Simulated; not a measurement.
# A barrier at the coupled-cluster level

Start structure (BH$_{2}$SF, singlet), relaxed at PBE0-D4/def2-TZVP:

B1  (0.209, 0.232, 0.475)
F2  (1.183, -0.662, 0.527)
S3  (-1.010, 0.213, -0.836)
H4  (-0.517, -0.857, -1.485)
H5  (0.135, 1.074, 1.318)
(Å)

The step: BH₂SF ([F][BH][SH]) → BHS ([BH][S]) + HF; bonds formed: F2–H4; bonds broken: B1–F2, S3–H4. Program: an electronic-structure code. Basis: def2-TZVPP and def2-QZVPP. Cores are frozen in the correlated methods. Extrapolation: Hartree–Fock as exp(−7.88 √X), correlation as X^−2.97. Energies below are by CCSD(T) at an estimated basis limit (MP2 extrapolated from triple and quadruple zeta, plus CCSD(T) − MP2 in triple zeta).

(1) What are the electronic barrier and the energy of the step, from the start structure to the end structure? (Judge from chemistry; the value comes from the calculation.)

No T1 diagnostic of these runs exceeds 0.017.

Answers

(1) The calculation gives: Barrier 2.312 eV; step energy 1.686 eV (uphill); reverse barrier, their difference, 0.626 eV. Barrier and step energy count from the start structure, the reverse barrier from the end structure.

The saddle point: One imaginary mode of 527i cm⁻¹.
```tsv
pair	start (Å)	saddle (Å)	end (Å)
F2–H4	2.64	1.03	0.93
B1–F2	1.32	1.67	3.16
S3–H4	1.35	1.91	2.40
```

Zero-point energy (harmonic, PBE0-D4): ZPE is 0.683 eV at the start and 0.607 eV at the saddle, so the barrier goes from 2.312 to 2.237 eV.

First-order rate constant out of the start structure at 498 K by transition-state theory, with harmonic vibrational free energies alone and no tunnelling: ΔA‡ = 2.252 eV, so k = (kB T/h) exp(−ΔA‡/kB T) ≈ 10^-10 s⁻¹ (an order of magnitude at best: rotation, the number of equivalent paths and anharmonicity are left out).

Labels in which every atom is bracketed show which atoms are joined, not bond orders.

For scale, one of the runs: CCSD(T)/def2-TZVPP, 132 basis functions, launched by `dft run in.yaml --threads 2 --pin off --events-out ev --progress --plain --max-ram 4352MiB`. The run took 10 s on 2 CPU threads of an Arm Neoverse V1 (shared host), with 0.66 GiB of host memory at its peak.
